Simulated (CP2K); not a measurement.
# One shape, several levels: AlH3 (SMILES [AlH3])

Aim: a comparison of 5 runs (BLYP-D3(BJ)/DZVP-MOLOPT-SR-GTH, PBE/DZVP-MOLOPT-SR-GTH, PBE/TZV2P-MOLOPT-PBE-GTH, PBE0/TZV2P-MOLOPT-PBE0-GTH, revPBE-D3(BJ)/TZV2P-MOLOPT-PBE-GTH) of AlH3. 

The results are computed with CP2K 2026.2.

## 1. The molecule

The species is AlH3 (4 atoms), meant as a singlet with charge 0. As SMILES, `[AlH3]`. The coordinates come from a PBE0-D4/def2-TZVP relaxation.

Bond lengths: Al1–H2 1.586 Å, Al1–H3 1.586 Å, Al1–H4 1.586 Å. Angles: H2–Al1–H3 120.0°, H2–Al1–H4 120.0°, H3–Al1–H4 120.0°.

## 2. The energy at BLYP-D3(BJ)/DZVP-MOLOPT-SR-GTH (core potential) (run 1)

Contents of molecule.xyz:

```xyz
4

Al     0.013700    -0.014800    -0.005100
H      0.633200     0.670900     1.283600
H     -1.340800    -0.832000     0.105100
H      0.749400     0.115700    -1.403900
```

Contents of job.inp:

```
&FORCE_EVAL
   METHOD QS
   &DFT
      BASIS_SET_FILE_NAME BASIS_MOLOPT
      POTENTIAL_FILE_NAME GTH_POTENTIALS
      &QS
         METHOD GPW
         EPS_DEFAULT 1.0E-10
      &END
      &MGRID
         CUTOFF 400
         REL_CUTOFF 50
         NGRIDS 4
      &END
      &POISSON
         PERIODIC NONE
         POISSON_SOLVER WAVELET
      &END
      &SCF
         SCF_GUESS ATOMIC
         EPS_SCF 1.0E-06
         MAX_SCF 150
         ADDED_MOS 5
         &DIAGONALIZATION
            ALGORITHM STANDARD
         &END
         &MIXING
            METHOD BROYDEN_MIXING
            ALPHA 0.3
            NBUFFER 8
         &END
      &END
      &XC
         &XC_FUNCTIONAL BLYP
         &END
         &VDW_POTENTIAL
            POTENTIAL_TYPE PAIR_POTENTIAL
            &PAIR_POTENTIAL
               TYPE DFTD3(BJ)
               PARAMETER_FILE_NAME dftd3.dat
               REFERENCE_FUNCTIONAL BLYP
               R_CUTOFF 15
            &END
         &END
      &END
      &PRINT
         &MOMENTS
            PERIODIC F
            REFERENCE COM
            MAX_MOMENT 1
         &END
         &MO ON
            ENERGIES T
            OCCUPATION_NUMBERS T
            NDIGITS 6
            &EACH
               QS_SCF 0
            &END
            ADD_LAST NUMERIC
         &END
         &HIRSHFELD OFF
         &END
      &END
   &END
   &SUBSYS
      &CELL
         ABC 12.7 12.7 12.7
         PERIODIC NONE
      &END
      &TOPOLOGY
         COORD_FILE_NAME molecule.xyz
         COORD_FILE_FORMAT XYZ
         &CENTER_COORDINATES
         &END
      &END
      &KIND Al
         BASIS_SET DZVP-MOLOPT-SR-GTH-q3
         POTENTIAL GTH-BLYP-q3
      &END
      &KIND H
         BASIS_SET DZVP-MOLOPT-SR-GTH-q1
         POTENTIAL GTH-BLYP-q1
      &END
   &END
&END

&GLOBAL
   PROJECT job
   RUN_TYPE ENERGY
   PRINT_LEVEL MEDIUM
&END
```

Run with:

```
$ OMP_NUM_THREADS=1 cp2k.psmp -i job.inp -o job.out
```

What it wrote:

```text
CP2K| version string:                                       CP2K version 2026.2
[...]
 GLOBAL| Method name                                                        CP2K
[...]
 GLOBAL| Run type                                                         ENERGY
[...]
 DFT| Spin restricted Kohn-Sham (RKS) calculation                            RKS
 DFT| Multiplicity                                                             1
[...]
 DFT| Charge                                                                   0
[...]
 FUNCTIONAL| BECKE88:
 FUNCTIONAL| LYP:
[...]
 QS| Method:                                                                 GPW
[...]
 QS| Density cutoff [a.u.]:                                                200.0
[...]
 QS| Relative density cutoff [a.u.]:                                        25.0
[...]
                             - Atoms:                                          4
[...]
                             - Spherical basis functions:                     28
[...]
 Number of electrons:                                                          6
[...]
     1 NoMix/Diag. 0.30E+00   14.2     0.92053277        -3.3207739297 -3.32E+00
[...]
  *** SCF run converged in    16 steps ***
[...]
  Overlap energy of the core charge distribution:               0.00000000348928
  Self energy of the core charge distribution:                 -9.87331771208574
  Core Hamiltonian energy:                                      2.63432273745648
  Hartree energy:                                               5.25842774918207
  Exchange-correlation energy:                                 -1.77714708261255
  Dispersion energy:                                           -0.00241104949370
  Total energy:                                                -3.76012535406415
[...]
 ENERGY| Total FORCE_EVAL ( QS ) energy [hartree]             -3.760125354064149
[...]
```

Wall time 3.8 min (1 thread of Intel Xeon at 2.50GHz (Skylake/Cascade Lake), shared host); peak memory 2.8 GiB.

## 3. A single-point energy at PBE/DZVP-MOLOPT-SR-GTH (core potential) (run 2)

Contents of mol.inp:

```
&GLOBAL
  PROJECT mol
  RUN_TYPE ENERGY
  PRINT_LEVEL MEDIUM
&END GLOBAL

&FORCE_EVAL
  METHOD QUICKSTEP
  &DFT
    BASIS_SET_FILE_NAME BASIS_MOLOPT
    POTENTIAL_FILE_NAME GTH_POTENTIALS
    &QS
      METHOD GPW
      EPS_DEFAULT 1.0E-10
    &END QS
    &MGRID
      CUTOFF 400
      REL_CUTOFF 50
      NGRIDS 4
    &END MGRID
    &POISSON
      PERIODIC NONE
      POISSON_SOLVER WAVELET
    &END POISSON
    &SCF
      SCF_GUESS ATOMIC
      EPS_SCF 1.0E-06
      MAX_SCF 100
      ADDED_MOS 10
      &DIAGONALIZATION
        ALGORITHM STANDARD
      &END DIAGONALIZATION
      &MIXING
        METHOD BROYDEN_MIXING
        ALPHA 0.3
        NBUFFER 8
      &END MIXING
    &END SCF
    # functional
    &XC
      &XC_FUNCTIONAL PBE
      &END XC_FUNCTIONAL
    &END XC
    # extra output
    &PRINT
      &MOMENTS
        PERIODIC F
        REFERENCE COM
        MAX_MOMENT 1
      &END MOMENTS
      &MO ON
        ENERGIES T
        OCCUPATION_NUMBERS T
        NDIGITS 6
        &EACH
          QS_SCF 0
        &END EACH
        ADD_LAST NUMERIC
      &END MO
      &HIRSHFELD OFF
      &END HIRSHFELD
    &END PRINT
  &END DFT
  # atoms, cell and kinds
  &SUBSYS
    &CELL
      ABC 12.7 12.7 12.7
      PERIODIC NONE
    &END CELL
    &COORD
      Al     0.013700    -0.014800    -0.005100
      H      0.633200     0.670900     1.283600
      H     -1.340800    -0.832000     0.105100
      H      0.749400     0.115700    -1.403900
    &END COORD
    &TOPOLOGY
      &CENTER_COORDINATES
      &END CENTER_COORDINATES
    &END TOPOLOGY
    &KIND Al
      BASIS_SET DZVP-MOLOPT-SR-GTH-q3
      POTENTIAL GTH-PBE-q3
    &END KIND
    &KIND H
      BASIS_SET DZVP-MOLOPT-SR-GTH-q1
      POTENTIAL GTH-PBE-q1
    &END KIND
  &END SUBSYS
&END FORCE_EVAL
```

Run with:

```
$ OMP_NUM_THREADS=1 cp2k.psmp -i mol.inp -o mol.out
```

What it wrote:

```text
CP2K| version string:                                       CP2K version 2026.2
[...]
 GLOBAL| Method name                                                        CP2K
[...]
 GLOBAL| Run type                                                         ENERGY
[...]
 DFT| Spin restricted Kohn-Sham (RKS) calculation                            RKS
 DFT| Multiplicity                                                             1
[...]
 DFT| Charge                                                                   0
[...]
 FUNCTIONAL| PBE:
 QS| Method:                                                                 GPW
[...]
 QS| Density cutoff [a.u.]:                                                200.0
[...]
 QS| Relative density cutoff [a.u.]:                                        25.0
[...]
                             - Atoms:                                          4
[...]
                             - Spherical basis functions:                     28
[...]
 Number of electrons:                                                          6
[...]
     1 NoMix/Diag. 0.30E+00   16.2     0.89496924        -3.3218466244 -3.32E+00
[...]
    16 Broy./Diag. 0.30E+00   16.2     0.00000034        -3.7608048287 -9.93E-07
  *** SCF run converged in    16 steps ***
[...]
  Overlap energy of the core charge distribution:               0.00000000348928
  Self energy of the core charge distribution:                 -9.87331771208574
  Core Hamiltonian energy:                                      2.61712499795643
  Hartree energy:                                               5.26995886038867
  Exchange-correlation energy:                                 -1.77457097849011
  Total energy:                                                -3.76080482874147
[...]
 ENERGY| Total FORCE_EVAL ( QS ) energy [hartree]             -3.760804828741465
[...]
```

Run time: 4.3 min. Hardware: 1 thread of Intel Xeon at 2.50GHz (Skylake/Cascade Lake), shared host; peak memory 2.7 GiB.

## 4. A single-point energy at PBE/TZV2P-MOLOPT-PBE-GTH (core potential) (run 3)

molecule.xyz is that of step 2.

Contents of gas.inp:

```
&GLOBAL
    PROJECT gas
    RUN_TYPE ENERGY
    PRINT_LEVEL MEDIUM
&END GLOBAL

&FORCE_EVAL
    METHOD Quickstep
    &DFT
        BASIS_SET_FILE_NAME BASIS_MOLOPT_UZH
        POTENTIAL_FILE_NAME POTENTIAL_UZH
        CHARGE 0
        MULTIPLICITY 1
        &QS
            METHOD GPW
            EPS_DEFAULT 1.0E-10
        &END QS
        &MGRID
            CUTOFF 400
            REL_CUTOFF 50
            NGRIDS 4
        &END MGRID
        &POISSON
            PERIODIC NONE
            POISSON_SOLVER WAVELET
        &END POISSON
        &SCF
            SCF_GUESS ATOMIC
            EPS_SCF 1.0E-06
            MAX_SCF 40
            &OT ON
                MINIMIZER DIIS
                PRECONDITIONER FULL_ALL
            &END OT
            &OUTER_SCF
                EPS_SCF 1.0E-06
                MAX_SCF 10
            &END OUTER_SCF
        &END SCF
        &XC
            &XC_FUNCTIONAL PBE
            &END XC_FUNCTIONAL
        &END XC
        &PRINT
            &MOMENTS
                PERIODIC F
                REFERENCE COM
                MAX_MOMENT 1
            &END MOMENTS
            &MO_CUBES
                NLUMO 1
                NHOMO -1
                WRITE_CUBE F
            &END MO_CUBES
            &HIRSHFELD OFF
            &END HIRSHFELD
        &END PRINT
    &END DFT
    &SUBSYS
        &CELL
            ABC [angstrom] 12.7 12.7 12.7
            PERIODIC NONE
        &END CELL
        &TOPOLOGY
            COORD_FILE_NAME molecule.xyz
            COORD_FILE_FORMAT XYZ
            &CENTER_COORDINATES
            &END CENTER_COORDINATES
        &END TOPOLOGY
        &KIND Al
            BASIS_SET TZV2P-MOLOPT-PBE-GTH-q3
            POTENTIAL GTH-PBE-q3
        &END KIND
        &KIND H
            BASIS_SET TZV2P-MOLOPT-PBE-GTH-q1
            POTENTIAL GTH-PBE-q1
        &END KIND
    &END SUBSYS
&END FORCE_EVAL
```

Run with:

```
$ OMP_NUM_THREADS=1 cp2k.psmp gas.inp > gas.out
```

What it wrote:

```text
CP2K| version string:                                       CP2K version 2026.2
[...]
 GLOBAL| Method name                                                        CP2K
[...]
 GLOBAL| Run type                                                         ENERGY
[...]
 DFT| Spin restricted Kohn-Sham (RKS) calculation                            RKS
 DFT| Multiplicity                                                             1
[...]
 DFT| Charge                                                                   0
[...]
 FUNCTIONAL| PBE:
 QS| Method:                                                                 GPW
[...]
 QS| Density cutoff [a.u.]:                                                200.0
[...]
 QS| Relative density cutoff [a.u.]:                                        25.0
[...]
                             - Atoms:                                          4
[...]
                             - Spherical basis functions:                     71
[...]
 Number of electrons:                                                          6
[...]
     1 OT DIIS     0.15E+00   15.4     0.13406004        -3.5444751828 -3.54E+00
[...]
    11 OT DIIS     0.15E+00   11.8     0.00000074        -3.7699674862 -2.02E-10
  *** SCF run converged in    11 steps ***
[...]
  Overlap energy of the core charge distribution:               0.00000000355719
  Self energy of the core charge distribution:                 -9.86068324634999
  Core Hamiltonian energy:                                      2.56158861095667
  Hartree energy:                                               5.29856641394727
  Exchange-correlation energy:                                 -1.76943926834048
  Total energy:                                                -3.76996748622934
[...]
 HOMO - LUMO gap [eV] :    4.798599
 ENERGY| Total FORCE_EVAL ( QS ) energy [hartree]             -3.769967486229344
[...]
```

It took 2.6 min on 1 thread of Intel Xeon at 2.50GHz (Skylake/Cascade Lake), shared host; peak memory 1.4 GiB.

Run 4 isn't shown in full; the table further down has it.

## 5. A single-point energy at revPBE-D3(BJ)/TZV2P-MOLOPT-PBE-GTH (core potential) (run 5)

Contents of qs.inp:

```
&GLOBAL
    PROJECT qs
    RUN_TYPE ENERGY
    PRINT_LEVEL MEDIUM
&END GLOBAL
&FORCE_EVAL
    METHOD Quickstep
    &DFT
        BASIS_SET_FILE_NAME BASIS_MOLOPT_UZH
        POTENTIAL_FILE_NAME POTENTIAL_UZH
        &QS
            METHOD GPW
            EPS_DEFAULT 1.0E-10
        &END QS
        &MGRID
            CUTOFF 400
            REL_CUTOFF 50
            NGRIDS 4
        &END MGRID
        &POISSON
            PERIODIC NONE
            POISSON_SOLVER WAVELET
        &END POISSON
        &SCF
            SCF_GUESS ATOMIC
            EPS_SCF 1.0E-06
            MAX_SCF 40
            &OT
                MINIMIZER DIIS
                PRECONDITIONER FULL_SINGLE_INVERSE
            &END OT
            &OUTER_SCF
                EPS_SCF 1.0E-06
                MAX_SCF 8
            &END OUTER_SCF
        &END SCF
        &XC
            &XC_FUNCTIONAL
                &PBE
                    PARAMETRIZATION REVPBE
                &END PBE
            &END XC_FUNCTIONAL
            &VDW_POTENTIAL
                POTENTIAL_TYPE PAIR_POTENTIAL
                &PAIR_POTENTIAL
                    TYPE DFTD3(BJ)
                    PARAMETER_FILE_NAME dftd3.dat
                    REFERENCE_FUNCTIONAL revPBE
                    R_CUTOFF 15
                &END PAIR_POTENTIAL
            &END VDW_POTENTIAL
        &END XC
        &PRINT
            &MOMENTS
                PERIODIC F
                REFERENCE COM
                MAX_MOMENT 1
            &END MOMENTS
            &MO_CUBES
                NLUMO 3
                NHOMO -1
                WRITE_CUBE F
            &END MO_CUBES
            &HIRSHFELD OFF
            &END HIRSHFELD
        &END PRINT
    &END DFT
    &SUBSYS
        &CELL
            ABC 12.7 12.7 12.7
            PERIODIC NONE
        &END CELL
        &COORD
            Al     0.013700    -0.014800    -0.005100
            H      0.633200     0.670900     1.283600
            H     -1.340800    -0.832000     0.105100
            H      0.749400     0.115700    -1.403900
        &END COORD
        &TOPOLOGY
            &CENTER_COORDINATES
            &END CENTER_COORDINATES
        &END TOPOLOGY
        &KIND Al
            BASIS_SET TZV2P-MOLOPT-PBE-GTH-q3
            POTENTIAL GTH-PBE-q3
        &END KIND
        &KIND H
            BASIS_SET TZV2P-MOLOPT-PBE-GTH-q1
            POTENTIAL GTH-PBE-q1
        &END KIND
    &END SUBSYS
&END FORCE_EVAL
```

Run with:

```
$ OMP_NUM_THREADS=1 cp2k.psmp -i qs.inp > qs.out 2>&1
```

What it wrote:

```text
CP2K| version string:                                       CP2K version 2026.2
[...]
 GLOBAL| Method name                                                        CP2K
[...]
 GLOBAL| Run type                                                         ENERGY
[...]
 DFT| Spin restricted Kohn-Sham (RKS) calculation                            RKS
 DFT| Multiplicity                                                             1
[...]
 DFT| Charge                                                                   0
[...]
 FUNCTIONAL| PBE:
[...]
 QS| Method:                                                                 GPW
[...]
 QS| Density cutoff [a.u.]:                                                200.0
[...]
 QS| Relative density cutoff [a.u.]:                                        25.0
[...]
                             - Atoms:                                          4
[...]
                             - Spherical basis functions:                     71
[...]
 Number of electrons:                                                          6
[...]
     1 OT DIIS     0.80E-01   15.3     0.13578342        -3.5635178628 -3.56E+00
[...]
  *** SCF run converged in    12 steps ***
[...]
  Overlap energy of the core charge distribution:               0.00000000355719
  Self energy of the core charge distribution:                 -9.86068324634999
  Core Hamiltonian energy:                                      2.57578208156443
  Hartree energy:                                               5.29060981238971
  Exchange-correlation energy:                                 -1.79544861847410
  Dispersion energy:                                           -0.00275640024433
  Total energy:                                                -3.79249636755709
[...]
 HOMO - LUMO gap [eV] :    4.867092
 ENERGY| Total FORCE_EVAL ( QS ) energy [hartree]             -3.792496367557092
[...]
```

It took 2.8 min on 1 thread of Intel Xeon at 2.50GHz (Skylake/Cascade Lake), shared host; peak memory 1.5 GiB.

## 6. The series

```tsv
run	level	core potential	iteration cap	energy (Eh)	dipole moment (D)	HOMO energy (eV)	LUMO energy (eV)	wall time
1	BLYP-D3(BJ)/DZVP-MOLOPT-SR-GTH (core potential)	GTH-BLYP	150	-3.760125	0.00	-7.08	-2.15	3.8 min
2	PBE/DZVP-MOLOPT-SR-GTH (core potential)	GTH-PBE	100	-3.760805	0.00	-7.16	-2.34	4.3 min
3	PBE/TZV2P-MOLOPT-PBE-GTH (core potential)	GTH-PBE	40	-3.769967	0.00	-7.30	-2.50	2.6 min
4	PBE0/TZV2P-MOLOPT-PBE0-GTH (core potential)	GTH-PBE0	100	-3.781858	0.00	-8.57	-1.71	5.3 min
5	revPBE-D3(BJ)/TZV2P-MOLOPT-PBE-GTH (core potential)	GTH-PBE	40	-3.792496	0.00	-7.30	-2.43	2.8 min
```

## 7. What came out

| quantity | value |
| --- | --- |
| run 5: total energy | -3.79250 Eh |
| run 5: dipole moment | 0.00 D |
| run 5: HOMO energy | -7.30 eV |
| run 5: LUMO energy | -2.43 eV |
| run 5: HOMO–LUMO gap | 4.87 eV |
| run 5: dispersion energy | -7.24 kJ/mol |

In words: The HOMO–LUMO gap runs from 4.80 eV (PBE/TZV2P-MOLOPT-PBE-GTH) to 6.86 eV (PBE0/TZV2P-MOLOPT-PBE0-GTH). The two ends differ in method and basis. Totals of different functionals can't be ranked against each other. All runs together took 19 min, the longest 5.3 min.
